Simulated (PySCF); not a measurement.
Compound: 2-methoxyethanol, C3H8O2.
SMILES: `COCCO`

Torsions of this conformer, `[CH3:1][O:2][CH2:3][CH2:4][OH:5]`: C1–O2–C3–C4 174°, O2–C3–C4–O5 -61°, H–O5–C4–C3 51°.

The closed-shell ground state was solved at several levels (PySCF, density fitting, gas phase, non-relativistic). One conformer (not necessarily the lowest) at the PBE0-D3(BJ)/def2-TZVP geometry, without solvent, vibrations or thermal averaging.

| level | basis functions | total energy (Eh) | HOMO (eV) | LUMO (eV) | gap (eV) | dipole (D) |
| --- | --- | --- | --- | --- | --- | --- |
| KT3/pcSseg-2 | 292 | -273.5487 | -6.35 | -0.24 | 6.11 | 2.13 |
| PBE0/aug-cc-pVTZ | 414 | -269.3565 | -7.78 | -0.09 | 7.69 | 2.30 |
| PBE0/pcSseg-2 | 292 | -269.3621 | -7.78 | 0.63 | 8.41 | 2.34 |
| CAM-B3LYP/aug-cc-pVTZ | 414 | -269.5501 | -9.26 | 0.23 | 9.49 | 2.43 |
| wB97X-D/pcSseg-2 | 292 | -269.5840 | -9.70 | 2.32 | 12.02 | 2.40 |
| wB97X-D/aug-cc-pVTZ | 414 | -269.5768 | -9.70 | 0.83 | 10.53 | 2.36 |

Estimate the row for B97-2/pcSseg-2, a basis of 292 functions; the other rows only guide the guess.

Total energy -269.5719 Eh, HOMO -7.50 eV, LUMO 0.67 eV, gap 8.17 eV, dipole 2.32 D.

Over all these levels, which gives the widest orbital gap and which the narrowest?

wB97X-D/pcSseg-2 (range-separated hybrid) has the widest, 12.02 eV, and KT3/pcSseg-2 (GGA) the narrowest, 6.11 eV. The two share the basis. From the narrowest to the widest the HOMO moves by -3.35 eV and the LUMO by +2.56 eV.

In the pcSseg-2 basis, how does the gap go with the fixed share of exact exchange?

KT3 (0 %) 6.11 eV; B97-2 (21 %) 8.17 eV; PBE0 (25 %) 8.41 eV. Each rise in the share widens the gap here.

How far do the dipole and the HOMO energy spread over the levels?

The dipole runs from 2.13 to 2.43 D (mean 2.33 D) and the HOMO from -9.70 to -6.35 eV.

wB97X-D is run here without its empirical dispersion term; that term would change no orbital, density or response property at a fixed geometry.

Wall times with 13 atoms in the input: B97-2/pcSseg-2 NMR shielding, 40 s; PBE0/pcSseg-2 NMR shielding, 49 s; wB97X-D/pcSseg-2 NMR shielding, 53 s; KT3/pcSseg-2 NMR shielding, 58 s; TDDFT PBE0/aug-cc-pVTZ, 93 s; TDDFT CAM-B3LYP/aug-cc-pVTZ, 95 s; TDDFT wB97X-D/aug-cc-pVTZ, 6.3 min. They ran on 2 threads of AMD EPYC. This isn't a like-for-like benchmark. The hosts were shared with other jobs, which can slow a run.
